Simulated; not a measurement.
The input, for the program:

```yaml
crystal:
  periodic: [false, false, false]
  atoms:
    - {symbol: Si, position_ang: [0.000000, 0.000000, 0.000000]}
    - {symbol: H, position_ang: [0.000000, 0.000000, 1.868000]}
basis:
  gaussian: {orbitals: aug-cc-pVDZ}
total_charge: -1
magnetization: {spin_polarized: false, initial_magnetization: 2}
correlation: {method: ccsd, electrons: all}
```

```sh
$ dft run in.yaml --threads 1 --pin off --events-out ev --progress --plain --max-ram 2393MiB
```

(1) Roughly how long does this take on 1 thread of Arm Neoverse V1, shared host, and how much host memory?

```
363 factors; integrals over basis functions are off by at most 1.1e-3 eV
mean field evaluation 1: about -7874.1958 eV, gradient 1.1e1 eV
mean field evaluation 2: about -7874.1961 eV, gradient 1.1e1 eV
mean field evaluation 4: about -7876.0027 eV, gradient 1.8e0 eV
mean field evaluation 8: about -7876.0392 eV, gradient 8.3e-4 eV
mean field evaluation 16: about -7876.0389 eV, gradient 1.1e-1 eV
mean field evaluation 32: about -7873.0934 eV, gradient 2.2e0 eV
mean field evaluation 64: about -7873.9474 eV, gradient 3.2e-4 eV
mean field -7876.03922616 eV, -289.4391029902 hartree, gradient 2.9e-6 eV, S^2 2.000000; 2 other end points of the search recorded, 0 dependent functions left out
determinant -7876.03922616 eV, -289.4391029902 hartree, with singles and doubles -7879.26517567 eV, -289.5576544479 hartree
determinant -7873.94742911 eV, -289.3622308664 hartree, with singles and doubles -7877.10047663 eV, -289.4781032256 hartree
determinant -7873.02555351 eV, -289.3283525633 hartree, with singles and doubles -7876.03504301 eV, -289.4389492622 hartree
reference -7876.03922616 eV, -289.4391029902 hartree; 9, 7 occupied and 27, 29 virtual orbitals, 363 factors
second order -2.52105707 eV of doubles, -0.06587266 eV of singles
cycle   1  -3.22584339 eV  change    1.1e-4 eV  update   3.9e-4
cycle   2  -3.22584666 eV  change   -3.3e-6 eV  update   2.4e-4
cycle   3  -3.22583241 eV  change    1.4e-5 eV  update   1.1e-4
cycle   4  -3.22583291 eV  change   -5.0e-7 eV  update   3.1e-5
cycle   5  -3.22585341 eV  change   -2.0e-5 eV  update   8.5e-6
cycle   6  -3.22586097 eV  change   -7.6e-6 eV  update   3.1e-6
Total energy: -7879.26508713 eV, -289.5576511943 hartree
```

## Answers

(1) 1.4 s wall and 0.1 GiB.
